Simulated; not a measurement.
in.yaml

```yaml
crystal:
  periodic: [false, false, false]
  atoms:
    - {symbol: Ti, position_ang: [0.000000, 0.000000, 0.000000]}
    - {symbol: H, position_ang: [0.000000, 0.000000, 1.756681]}
basis:
  gaussian: {orbitals: def2-TZVP}
total_charge: 1
magnetization: {spin_polarized: true, initial_magnetization: 0}
correlation: {method: ccsdt_q, electrons: outside_noble_gas}
```

```sh
$ dft run in.yaml --threads 1 --pin off --events-out ev --progress --plain --max-ram 2393MiB
```

The program prints:

```
759 factors; integrals over basis functions are off by at most 2.3e-7 eV
mean field evaluation 1: about -23089.9979 eV, gradient 1.3e1 eV
mean field evaluation 2: about -23089.9979 eV, gradient 1.3e1 eV
mean field evaluation 4: about -23091.9987 eV, gradient 3.3e0 eV
mean field evaluation 8: about -23092.3708 eV, gradient 2.5e-1 eV
mean field evaluation 16: about -23092.3733 eV, gradient 1.2e-3 eV
mean field evaluation 32: about -23094.5350 eV, gradient 2.0e-1 eV
mean field evaluation 64: about -23092.3733 eV, gradient 1.2e-2 eV
mean field evaluation 96: about -23089.9979 eV, gradient 1.3e1 eV
mean field evaluation 128: about -23094.5264 eV, gradient 1.7e-1 eV
mean field evaluation 160: about -23094.5267 eV, gradient 1.4e0 eV
...
mean field -23094.53979588 eV, -848.7086834573 hartree, gradient 4.5e-9 eV, S^2 1.002408; 32 other end points of the search recorded, 0 dependent functions left out
determinant -23094.53979588 eV, -848.7086834573 hartree, with singles and doubles -23096.18018206 eV, -848.7689665375 hartree
determinant -23094.53921072 eV, -848.7086619529 hartree, with singles and doubles -23096.18106582 eV, -848.7689990152 hartree
determinant -23094.50338476 eV, -848.7073453733 hartree, with singles and doubles -23096.14100688 eV, -848.7675268763 hartree
determinant -23094.41810581 eV, -848.7042114297 hartree, with singles and doubles -23096.08550158 eV, -848.7654870942 hartree
determinant -23094.40466961 eV, -848.7037176583 hartree, with singles and doubles -23096.08961044 eV, -848.7656380919 hartree
determinant -23094.31468150 eV, -848.7004106565 hartree, with singles and doubles -23095.94151924 eV, -848.7601958406 hartree
determinant -23094.22435602 eV, -848.6970912561 hartree, with singles and doubles -23095.91950494 eV, -848.7593868301 hartree
determinant -23094.14167554 eV, -848.6940528047 hartree, with singles and doubles -23095.83848356 eV, -848.7564093492 hartree
determinant -23094.10297289 eV, -848.6926305084 hartree, with singles and doubles -23095.66972974 eV, -848.7502077607 hartree
determinant -23092.44392880 eV, -848.6316617629 hartree, with singles and doubles -23093.22399133 eV, -848.6603285319 hartree
determinant -23092.21818135 eV, -848.6233656969 hartree, with singles and doubles -23093.69080905 eV, -848.6774837669 hartree
determinant -23092.19157515 eV, -848.6223879372 hartree, with singles and doubles -23093.06998236 eV, -848.6546688068 hartree
determinant -23092.13092088 eV, -848.6201589338 hartree, with singles and doubles -23093.13646382 eV, -848.6571119553 hartree
determinant -23092.00769155 eV, -848.6156303394 hartree, with singles and doubles -23093.05058652 eV, -848.6539560229 hartree
determinant -23091.43925221 eV, -848.5947405789 hartree, with singles and doubles -23092.99970952 eV, -848.6520863275 hartree
determinant -23094.53979588 eV, -848.7086834573 hartree, with singles and doubles -23096.40231630 eV, -848.7771298204 hartree
determinant -23094.53921072 eV, -848.7086619529 hartree, with singles and doubles -23096.40275027 eV, -848.7771457685 hartree
determinant -23094.50338476 eV, -848.7073453733 hartree, with singles and doubles -23096.36687526 eV, -848.7758273861 hartree
determinant -23094.41810581 eV, -848.7042114297 hartree, with singles and doubles -23096.34460361 eV, -848.7750089178 hartree
determinant -23094.40466961 eV, -848.7037176583 hartree, with singles and doubles -23096.34470380 eV, -848.7750125998 hartree
determinant -23094.31468150 eV, -848.7004106565 hartree, with singles and doubles -23096.12683516 eV, -848.7670060751 hartree
determinant -23094.22435602 eV, -848.6970912561 hartree, with singles and doubles -23096.09943931 eV, -848.7659992960 hartree
determinant -23094.14167554 eV, -848.6940528047 hartree, with singles and doubles -23096.20543031 eV, -848.7698943937 hartree
determinant -23094.10297289 eV, -848.6926305084 hartree, with singles and doubles -23096.07946999 eV, -848.7652654374 hartree
9 core orbitals not correlated: weight in the atoms' cores, before any rotation towards them, 0.999 or more for the frozen orbitals, at most 0.000 for the correlated occupied ones
reference -23094.53921072 eV, -848.7086619529 hartree; 2, 2 occupied and 40, 40 virtual orbitals, 759 factors
second order -1.08834074 eV of doubles, -0.00000000 eV of singles
...
cycle  86  -2.02123459 eV  change    3.0e-6 eV  update   7.9e-7
cycle  87  -2.02123257 eV  change    2.0e-6 eV  update   6.6e-7
cycle  88  -2.02123168 eV  change    8.8e-7 eV  update   5.6e-7
cycle  89  -2.02123067 eV  change    1.0e-6 eV  update   4.7e-7
cycle  90  -2.02123076 eV  change   -8.5e-8 eV  update   3.9e-7
cycle  91  -2.02123012 eV  change    6.4e-7 eV  update   3.6e-7
cycle   1  -2.02122954 eV  update   3.4e-7
cycle   2  -2.02122950 eV  change    4.5e-8 eV  update   3.1e-7
cycle   3  -2.02122938 eV  change    1.2e-7 eV  update   3.0e-7
cycle   4  -2.02122925 eV  change    1.3e-7 eV  update   2.7e-7
perturbative correction -0.00624395 eV, -0.0002294611 hartree
WARN: the results are in doubt because among natural orbitals full CI differs from the method by +1.389 eV
Total energy: -23096.56668392 eV, -848.7831702187 hartree
In doubt: among natural orbitals full CI differs from the method by +1.389 eV
```

The determinant's ⟨S²⟩ is 1.00 against 0.00 for a pure state. The T1 diagnostic is 0.044.

Ran on 1 thread of Arm Neoverse V1, shared host: 74 s wall, 0.23 GiB peak host memory.
